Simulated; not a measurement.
For Si (R-3, No. 148, 8 atoms in the primitive cell, a and c those of the hexagonal cell, which is three times as large; start mp-571520; another form than the element's usual one), PBE (plane waves, PAW) gives:

| Quantity | Result |
|---|---|
| lattice parameter a | 9.444 Å |
| lattice parameter c | 5.663 Å |

What does PBE-D4 (plane waves, PAW) give for the same quantities?


- lattice constant a: 9.345 Å (falls by 1.0 %)
- lattice parameter c: 5.580 Å (shrinks by 1.5 %)

Changes are worked out from the printed values.

Unless a cell is named, each level is at its own relaxed cell (PBE 18.22, PBE-D4 17.58 Å³/atom).

Caveats: a distance lies near a switch of the dispersion term, which can move the cell (PBE-D4); the relaxation could not lower the start's symmetry, so the cell can be a saddle point above a distorted one (PBE, PBE-D4). The program's density-functional and Hartree–Fock values are scalar-relativistic unless marked +SOC, with PAW data made under PBE.

A start named mp-… is a Materials Project structure, which need not be a measured phase.
